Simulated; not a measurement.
## Structure relaxation of Zn3W

Computed with DFT PBE, scalar-relativistic, plane waves, PAW. Cutoff 420 eV, Γ-centred k mesh, Gaussian smearing, no spin polarisation in the final step.

Zn3W was placed on the Cu3Au (L1_2) structure type (Pm-3m, No. 221), with W in place of Au, Zn in place of Cu, at a guessed volume.

```
CELL_PARAMETERS angstrom
3.84660 0.00000 0.00000
0.00000 3.84660 0.00000
0.00000 0.00000 3.84660
ATOMIC_POSITIONS crystal
Zn 0.00000 0.50000 0.50000
Zn 0.50000 0.00000 0.50000
Zn 0.50000 0.50000 0.00000
W 0.00000 0.00000 0.00000
```

Cell and atoms relax at zero pressure; the relaxation can't lower the symmetry of the start.

The zero of energy is the elements' standard structures at the same level; no fitted shifts are applied.

Question: What does it relax into?

Answer: It keeps Pm-3m (No. 221). The result has the Cu3Au (L1_2) structure. Conventional cell: a = 3.860 Å. Zn is coordinated by 4 W at 2.73 Å and 8 Zn at 2.73 Å; W is coordinated by 12 Zn at 2.73 Å.

```cif
data_structure
_symmetry_space_group_name_H-M 'Pm-3m'
_symmetry_Int_Tables_number 221
_cell_length_a 3.8599
_cell_length_b 3.8599
_cell_length_c 3.8599
_cell_angle_alpha 90.000
_cell_angle_beta 90.000
_cell_angle_gamma 90.000
_cell_volume 57.51
loop_
_atom_site_label
_atom_site_type_symbol
_atom_site_symmetry_multiplicity
_atom_site_Wyckoff_symbol
_atom_site_fract_x
_atom_site_fract_y
_atom_site_fract_z
_atom_site_occupancy
Zn1 Zn 3 c 0.00000 0.50000 0.50000 1
W1 W 1 a 0.00000 0.00000 0.00000 1
```

Question: What are its volume, energy, density and gap?

Answer: The volume per atom is 14.38 Å³, the density is 10.97 g/cm³ and the energy over the elements is 0.14 eV/atom. The gap on the 12×12×12 mesh is 0 eV (a metal).

The final run used a 12×12×12 mesh on its 4-atom cell and 0.10 eV smearing. The k mesh leaves about 4 meV/atom of noise in metals. Spin–orbit coupling is left out. A later test with randomly moved atoms came back to it. The steps took roughly 20 core-seconds in all.

Cost: 4 runs of about 2.9 core-minutes in all, on Intel Xeon 6975P-C (Granite Rapids) (shared hosts).